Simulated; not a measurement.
System: C2H8AlNO2, charge 0, multiplicity 1. 
Coordinates optimised at B3LYP-D3(BJ)/def2-TZVP:
```xyz
14

C      1.8742    -1.3869     0.7926
O      1.4681    -0.1667     0.2333
Al     0.0415     0.5783    -0.2683
N      0.1560     2.1708    -1.0073
O     -1.4880    -0.1110    -0.1045
C     -2.0649    -1.2679     0.4393
H      2.7642    -1.7547     0.2737
H      2.1288    -1.2586     1.8496
H      1.1002    -2.1597     0.7223
H     -0.6321     2.7058    -1.3322
H      1.0181     2.6667    -1.1608
H     -2.3600    -1.9597    -0.3562
H     -2.9624    -1.0033     1.0061
H     -1.3847    -1.7991     1.1147
```
Charge 0, spin multiplicity 1.


Quantity: enthalpy of formation at 298 K (from the atomisation energy, B3LYP-D3(BJ)/def2-TZVP harmonic zero-point and thermal terms from the program, and the atoms' enthalpies of formation in the G2/97 table; no spin-orbit terms, and no core term in the frozen-core levels), in kJ/mol. Valence correlation only, unless marked. Open shells are spin-unrestricted. No spin-orbit coupling. Non-relativistic unless marked X2C. The coupled-cluster limit lacks core correlation, which all-electron functionals hold. Basis-set limits of correlation are two-point, X^-3; Hartree-Fock from the larger set.

| level | program | enthalpy of formation at 298 K (kJ/mol) |
|---|---|---|
| HF/aug-cc-pV(D+d)Z | unnamed code | 948.6 |
| BLYP-D4/def2-TZVPD | unnamed code + dftd4 | -653.1 |
| PBE0-D4/def2-TZVPD | unnamed code + dftd4 | -622.0 |
| BHLYP-D4/def2-TZVPD | unnamed code + dftd4 | -479.0 |
| PBE-QIDH/def2-TZVPD | unnamed code | -570.9 |
| MP2/6-31G | unnamed code | 259.5 |
| MP2/aug-cc-pV(T+d)Z | unnamed code | -646.7 |
| MP2/CBS(cc-pV(T+d)Z,cc-pV(Q+d)Z) | unnamed code | -766.2 |
| RI-MP2/cc-pV(Q+d)Z | unnamed code | -705.0 |
| SCS-MP2/cc-pV(Q+d)Z | unnamed code | -700.8 |
| CCSD/cc-pV(T+d)Z | unnamed code | -433.3 |
| CCSD(T)/STO-3G | unnamed code | -387.3 |
| CCSD(T)/aug-cc-pV(T+d)Z | unnamed code | -546.9 |
| X2C-CCSD(T)/cc-pVTZ-DK | unnamed code | -486.0 |
| CCSD(T)/CBS(cc-pV(T+d)Z,cc-pV(Q+d)Z) | unnamed code | -662.7 |
